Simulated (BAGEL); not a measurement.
# ClF (chlorine monofluoride) at NEVPT2(14,8)/6-31G(d) (density fitting with cc-pvqz-jkfit, spherical functions)

Aim: the energy change on altering one bond length of ClF (chlorine monofluoride) at NEVPT2(14,8)/6-31G* (density fitting with cc-pvqz-jkfit, spherical functions), from 2 runs. 

The results are computed with BAGEL 1.2.2.

7 further runs of the same task are left out: 2 that didn't finish, 5 set aside as unsound or not needed.

### Step 1. The structure to begin with

ClF: 2 atoms, total charge 0, spin state singlet. As SMILES, `FCl`. The shape is that of a PBE0-D4/def2-TZVP optimisation.

Bond lengths: F1–Cl2 1.620 Å.

### Step 2. The energy at NEVPT2(14,8)/6-31G(d) (density fitting with cc-pvqz-jkfit, spherical functions)

Contents of job.json:

```json
{ "bagel": [

{
  "title": "molecule",
  "basis": "6-31gs.json",
  "df_basis": "cc-pvqz-jkfit",
  "angstrom": true,
  "geometry": [
    { "atom": "F", "xyz": [    0.000000,    0.000000,    0.031290 ] },
    { "atom": "Cl", "xyz": [    0.000000,    0.000000,    1.650960 ] }
  ]
},
{
  "title": "hf",
  "charge": 0
},
{
  "title": "nevpt2",
  "nstate": 1,
  "nact": 8,
  "nclosed": 6,
  "charge": 0,
  "maxiter": 200,
  "natocc": true,
  "ncore": 6
},
{
  "title": "print",
  "file": "orbitals.molden",
  "orbitals": true
}

]}
```

The basis set 6-31G* is read from a file made from the Basis Set Exchange's data (not shown).

Launch:

```
$ BAGEL_NUM_THREADS=1 BAGEL job.json > job.out
```

Log:

```text
* using 1 threads per process

  ===============================================================
  ===============================================================

  *** Geometry ***

  { "atom" : "F", "xyz" : [      0.000000,      0.000000,      0.059130 ] },
  { "atom" : "Cl", "xyz" : [      0.000000,      0.000000,      3.119862 ] },

  Number of auxiliary basis functions:      254

  Since a DF basis is specified, we compute 2- and 3-index integrals:
    o Being stored without compression. Storage requirement is 0.002 GB

  Number of basis functions:       32
  Number of electrons      :       26

    * METHOD: MOLECULE                             0.03

  *** RHF ***

  === Nuclear Repulsion ===
    49.9880304213

      * DIIS with orbital gradients will be used.

  === RHF iteration (6-31gs.json) ===
      0       -558.76365217          0.02469384           0.00
      1       -558.79549690          0.01562825           0.00
      2       -558.81627376          0.00156029           0.00
      3       -558.81657355          0.00037057           0.00
      4       -558.81659307          0.00007871           0.00
      5       -558.81659464          0.00002348           0.00
      6       -558.81659479          0.00000327           0.00
      7       -558.81659479          0.00000074           0.00
      8       -558.81659479          0.00000030           0.00
      9       -558.81659479          0.00000006           0.00
     10       -558.81659479          0.00000001           0.00
     11       -558.81659479          0.00000000           0.00
    * SCF iteration converged.

    * Permanent dipole moment:
           (   -0.000000,    -0.000000,    -0.485458) a.u.

    * METHOD: HF                                   0.07

    * freezing 6 orbitals
  ---------------------------
      CASSCF calculation
  ---------------------------

    * nstate   :      1
    * nclosed  :      6
    * nact     :      8
    * nvirt    :     18
  === CASSCF iteration (6-31gs.json) ===

    * Using the second-order algorithm

      0  0      -558.83692531     5.62e-03      0.01

      1  0      -558.85401684     2.33e-03      0.03

      2  0      -558.85457592     4.64e-04      0.03

      3  0      -558.85460131     9.66e-05      0.03

      4  0      -558.85460296     2.02e-05      0.03

      5  0      -558.85460308     6.69e-06      0.03

      6  0      -558.85460309     3.17e-06      0.03

      7  0      -558.85460309     1.45e-06      0.03

      8  0      -558.85460309     6.23e-07      0.03

      9  0      -558.85460309     2.57e-07      0.03

     10  0      -558.85460309     1.03e-07      0.03

     11  0      -558.85460309     4.08e-08      0.03

     12  0      -558.85460309     1.60e-08      0.03

     13  0      -558.85460309     6.22e-09      0.02

    * Second-order optimization converged. *

     guess   0:   closed 1111111.             open ........

  === FCI iteration ===

      0  0      -558.81533548     3.04e-02      0.00
      1  0      -558.85305349     6.04e-03      0.00
      2  0      -558.85450598     1.49e-03      0.00
      3  0      -558.85460042     2.49e-04      0.00
      4  0      -558.85460299     4.80e-05      0.00
      5  0      -558.85460309     5.48e-06      0.00
      6  0      -558.85460309     8.60e-07      0.00
      7  0      -558.85460309     1.68e-07      0.00
      8  0      -558.85460309     5.34e-09      0.00
      9  0      -558.85460309     6.80e-10      0.00
     10  0 *    -558.85460309     6.26e-11      0.00

     * ci vector, state   0, <S^2> = -0.0000
       2222222.    -0.9858214165
       222222.2     0.1622222377

  === DF-NEVPT2 calculation ===

    * 3-index integral transformation done
    * assembly done

      NEVPT2 correlation energy:   -0.2378265479      0.01

          (+0)      0.0000000000
          (+0)'     0.0000000000
          (+1)      0.0000000000
          (+1)'     0.0000000000
          (+2)      0.0000000000
          (-1)      0.0000000000
          (-1)'    -0.0690596872
          (-2)     -0.1687668607

      NEVPT2 total energy:       -559.0924296374

    * METHOD: NEVPT2                               4.54

    * METHOD: PRINT                                0.00

  ===============================================================
```

Run time: 4.8 s. Hardware: 1 thread of Arm Neoverse V2, shared host; peak memory 0.46 GiB.

### Step 3. The distorted shape

Contents of job.json:

```json
{ "bagel" : [

{
  "title" : "molecule",
  "basis" : "6-31gs.json",
  "df_basis" : "cc-pvqz-jkfit",
  "angstrom" : true,
  "geometry" : [
    { "atom" : "F", "xyz" : [       0.000000,       0.000000,      -0.454640 ] },
    { "atom" : "Cl", "xyz" : [       0.000000,       0.000000,       1.650960 ] }
  ]
},

{ "title" : "hf" },

{ "title" : "nevpt2", "nstate" : 1, "nact" : 8, "nclosed" : 6, "maxiter" : 200, "natocc" : true, "ncore" : 6 },

{ "title" : "print", "file" : "orbitals.molden", "orbitals" : true }

]}
```

The basis set 6-31G* is read from a file made from the Basis Set Exchange's data (not shown).

Launch:

```
$ BAGEL_NUM_THREADS=1 BAGEL job.json > job.out
```

Log:

```text
* using 1 threads per process

  ===============================================================
  ===============================================================

  *** Geometry ***

  { "atom" : "F", "xyz" : [      0.000000,      0.000000,     -0.859145 ] },
  { "atom" : "Cl", "xyz" : [      0.000000,      0.000000,      3.119862 ] },

  Number of auxiliary basis functions:      254

  Since a DF basis is specified, we compute 2- and 3-index integrals:
    o Being stored without compression. Storage requirement is 0.002 GB

  Number of basis functions:       32
  Number of electrons      :       26

    * METHOD: MOLECULE                             0.03

  *** RHF ***

  === Nuclear Repulsion ===
    38.4518014972

      * DIIS with orbital gradients will be used.

  === RHF iteration (6-31gs.json) ===
      0       -558.59854168          0.03523335           0.00
      1       -558.59134272          0.03834636           0.00
      2       -558.73627107          0.00243272           0.00
      3       -558.73765433          0.00070563           0.00
      4       -558.73780190          0.00020622           0.00
      5       -558.73781704          0.00007135           0.00
      6       -558.73781832          0.00000615           0.00
      7       -558.73781832          0.00000147           0.00
      8       -558.73781832          0.00000030           0.00
      9       -558.73781832          0.00000007           0.00
     10       -558.73781832          0.00000002           0.00
     11       -558.73781832          0.00000001           0.00
    * SCF iteration converged.

    * Permanent dipole moment:
           (    0.000000,     0.000000,    -0.808882) a.u.

    * METHOD: HF                                   0.08

    * freezing 6 orbitals
  ---------------------------
      CASSCF calculation
  ---------------------------

    * nstate   :      1
    * nclosed  :      6
    * nact     :      8
    * nvirt    :     18
  === CASSCF iteration (6-31gs.json) ===

    * Using the second-order algorithm

      0  0      -558.81317428     1.71e-02      0.01

      1  0      -558.83091345     1.71e-03      0.03

      2  0      -558.83101795     4.08e-04      0.03

      3  0      -558.83102263     1.08e-04      0.03

      4  0      -558.83102297     2.97e-05      0.03

      5  0      -558.83102300     8.31e-06      0.03

      6  0      -558.83102300     2.34e-06      0.03

      7  0      -558.83102300     6.63e-07      0.03

      8  0      -558.83102300     1.88e-07      0.03

      9  0      -558.83102300     5.34e-08      0.03

     10  0      -558.83102300     1.52e-08      0.03

     11  0      -558.83102300     4.31e-09      0.02

    * Second-order optimization converged. *

     guess   0:   closed 1111111.             open ........

  === FCI iteration ===

      0  0      -558.72926655     3.34e-02      0.00
      1  0      -558.82209920     1.09e-02      0.00
      2  0      -558.83063970     2.44e-03      0.00
      3  0      -558.83098397     7.10e-04      0.00
      4  0      -558.83102001     1.96e-04      0.00
      5  0      -558.83102269     5.88e-05      0.00
      6  0      -558.83102295     2.17e-05      0.00
      7  0      -558.83102299     7.26e-06      0.00
      8  0      -558.83102300     1.32e-06      0.00
      9  0      -558.83102300     3.01e-07      0.00
     10  0      -558.83102300     3.03e-08      0.00
     11  0      -558.83102300     3.53e-09      0.00
     12  0 *    -558.83102300     6.51e-12      0.00

     * ci vector, state   0, <S^2> = 0.0000
       2222222.    -0.9231361578
       222222.2     0.3814901278

  === DF-NEVPT2 calculation ===

    * 3-index integral transformation done
    * assembly done

      NEVPT2 correlation energy:   -0.2202984705      0.01

          (+0)      0.0000000000
          (+0)'     0.0000000000
          (+1)      0.0000000000
          (+1)'     0.0000000000
          (+2)      0.0000000000
          (-1)      0.0000000000
          (-1)'    -0.0525124541
          (-2)     -0.1677860164

      NEVPT2 total energy:       -559.0513214704

    * METHOD: NEVPT2                               4.38

    * METHOD: PRINT                                0.00

  ===============================================================
```

Wall time 4.8 s (1 thread of Arm Neoverse V2, shared host); peak memory 0.46 GiB.

### Step 4. Outcome

Level: NEVPT2(14,8)/6-31G* (density fitting with cc-pvqz-jkfit, spherical functions), 6 core orbitals frozen.

| quantity | value |
| --- | --- |
| first shape: total energy | -559.09243 Eh |
| distorted shape: total energy | -559.05132 Eh |
| energy change with the F1–Cl2 bond stretched from 1.620 to 2.106 Å | 1.119 eV |

**Reading.** With the F1–Cl2 bond stretched from 1.620 to 2.106 Å the energy rises by 1.12 eV (26 kcal/mol). The first shape isn't relaxed at this level, so the change isn't measured from a minimum.
